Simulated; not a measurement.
**BN (boron nitride): levels of theory compared**

Wanted: a comparison of 6 runs (U-r2SCAN0/6-31G, UB2PLYP/3-21G, UB2PLYP/6-31G, UCCSDTQ/6-31G, UCCSD/3-21G, UCCSD/6-31G) of BN (boron nitride). 

Program for the calculation: unnamed code.

66 further runs of the same task are left out: 66 set aside as unsound or not needed.

### Step 1. The structure to begin with

BN has 2 atoms, charge 0, and is taken as a triplet. As SMILES, `B#N`. The N2–B1 distance was set to 1.903 Å, away from the relaxed value.

Bond lengths: B1–N2 1.903 Å.

### Step 2. A single-point energy at U-r2SCAN0/6-31G (run 1)

Input file run.yaml:

```yaml
crystal:
  periodic: [false, false, false]
  atoms:
    - {symbol: B, position_ang: [0.000000, 0.000000, -0.634170]}
    - {symbol: "N", position_ang: [0.000000, 0.000000, 1.268430]}
basis:
  gaussian:
    orbitals: 6-31G
hamiltonian:
  xc: {name: r2SCAN0}
accuracy: high
magnetization:
  spin_polarized: true
  initial_magnetization: 2
```

The run is started by

```bash
$ dft run run.yaml --threads 1 --pin off --max-ram 2610MiB --events-out events.jsonl --progress --plain --runs-dir runs
```

The log of the run:

```text
Warning: RAYON_NUM_THREADS=1 ignored (pool sized by the plan → 1); use --threads N
Functional definition: r2SCAN0
  name "r2SCAN0"
  parameter a = 0.25
  parameter k0 = 0.174
  parameter k1 = 0.065
  parameter a1 = 4.9479
  exchange = (1 - a)*r2scan_x(k0 = k0, k1 = k1, a1 = a1) + a*exact_x
  correlation = r2scan_c
419 factors; integrals over basis functions are off by at most 3.0e-9 eV
mean field evaluation 1: about -2150.9256 eV, gradient 2.6e1 eV
mean field evaluation 2: about -2081.2196 eV, gradient 8.9e1 eV
mean field evaluation 4: about -2155.9275 eV, gradient 1.3e0 eV
mean field evaluation 8: about -2156.0994 eV, gradient 1.2e0 eV
mean field evaluation 16: about -2156.5671 eV, gradient 3.1e-1 eV
mean field evaluation 32: about -2156.1157 eV, gradient 6.9e-5 eV
mean field evaluation 64: about -2155.7666 eV, gradient 3.8e0 eV
mean field -2156.57395894 eV, -79.2526312127 hartree, gradient 1.7e-8 eV, S^2 2.184577; 7 other end points of the search recorded, 0 dependent functions left out
reference -2156.57395955 eV, -79.2526312350 hartree; 7, 5 occupied and 11, 13 virtual orbitals, 419 factors
Total energy: -2156.57395955 eV, -79.2526312350 hartree
```

Run time: 2.3 s. Hardware: 1 thread of AMD EPYC 9R45 (Zen 5), shared host; peak memory 0.15 GiB.

### Step 3. The energy at UB2PLYP/3-21G (run 2)

Input file molecule.yaml:

```yaml
crystal:
  periodic: [false, false, false]
  atoms:
    - {symbol: B, position_ang: [0.000000, 0.000000, -0.634170]}
    - {symbol: "N", position_ang: [0.000000, 0.000000, 1.268430]}
basis:
  gaussian:
    orbitals: 3-21G.json
magnetization:
  spin_polarized: true
  initial_magnetization: 2
hamiltonian:
  xc: {name: B2PLYP}
correlation:
  frozen_orbitals: {B: 1, "N": 1}
accuracy: high
```

The basis set 3-21G is read from a file made from the Basis Set Exchange's data (not shown).

The run is started by

```bash
$ dft run molecule.yaml --threads 1 --pin off --max-ram 2610MiB --events-out events.jsonl --progress --plain --runs-dir runs
```

The log of the run, cut to the lines that bear on the results:

```text
Warning: RAYON_NUM_THREADS=1 ignored (pool sized by the plan → 1); use --threads N
Functional definition: B2PLYP
  name "B2PLYP"
[...]
385 factors; integrals over basis functions are off by at most 7.5e-9 eV
[...]
mean field -2143.23906921 eV, -78.7625830539 hartree, gradient 6.0e-8 eV, S^2 2.055600; 6 other end points of the search recorded, 0 dependent functions left out
2 core orbitals not correlated: weight in the atoms' cores, before any rotation towards them, 1.000 or more for the frozen orbitals, at most 0.000 for the correlated occupied ones
reference -2143.23908388 eV, -78.7625835931 hartree; 5, 3 occupied and 11, 13 virtual orbitals, 385 factors
second order -3.40387311 eV of doubles, -0.00000000 eV of singles
Total energy: -2144.15812962 eV, -78.7963579011 hartree
```

Run time: 1.2 s. Hardware: 1 thread of AMD EPYC 9R45 (Zen 5), shared host.

Runs 3 to 5 aren't shown in full; the table further down has their settings and results.

### Step 4. A single-point energy at UCCSD/6-31G (run 6)

Input file job.yaml:

```yaml
crystal:
  periodic: [false, false, false]
  atoms:
    - {symbol: B, position_ang: [0.000000, 0.000000, -0.634170]}
    - {symbol: "N", position_ang: [0.000000, 0.000000, 1.268430]}
basis:
  gaussian:
    orbitals: 6-31G
magnetization:
  spin_polarized: true
  initial_magnetization: 2
accuracy: high
correlation:
  method: ccsd
  frozen_orbitals: {B: 1, "N": 1}
scf:
  omitted_lower_state_checks: [cluster_reference, increment]
```

The run is started by

```bash
$ dft run job.yaml --threads 1 --pin off --max-ram 2610MiB --events-out events.jsonl --progress --plain --runs-dir runs
```

The log of the run:

```text
Warning: RAYON_NUM_THREADS=1 ignored (pool sized by the plan → 1); use --threads N
[... 19 lines left out ...]
2 core orbitals not correlated: weight in the atoms' cores, before any rotation towards them, 1.000 or more for the frozen orbitals, at most 0.000 for the correlated occupied ones
[... 50 lines left out ...]
Total energy: -2150.63734319 eV, -79.0344646078 hartree
Checks for a lower state left out: cluster_reference, increment
```

Wall time 0.32 s (1 thread of AMD EPYC 9R45 (Zen 5), shared host).

### Step 5. The series

```csv
run,level,frozen core orbitals,energy (Eh),⟨S²⟩,wall time
1,U-r2SCAN0/6-31G,–,-79.252631,2.185,2.3 s
2,UB2PLYP/3-21G,2,-78.796358,2.056,1.2 s
3,UB2PLYP/6-31G,2,-79.212439,2.087,1.1 s
4,UCCSDTQ/6-31G,2,-79.038830,2.435,21 s
5,UCCSD/3-21G,2,-78.620984,2.416,0.28 s
6,UCCSD/6-31G,2,-79.034465,2.435,0.32 s
```

### Step 6. Results

| quantity | value |
| --- | --- |
| run 6: total energy | -79.03446 Eh |
| run 6: correlation energy (2 core orbitals frozen) | -122.3 mEh |
| run 6: ⟨S²⟩ of the reference determinant | 2.435 |
| run 6: T1 diagnostic | 0.116 |

Totals of different functionals can't be ranked against each other. Spin contamination of the reference: run 4 ⟨S²⟩ = 2.44, run 6 ⟨S²⟩ = 2.44, run 5 ⟨S²⟩ = 2.42, run 1 ⟨S²⟩ = 2.18. All runs together took 27 s, the longest 21 s.
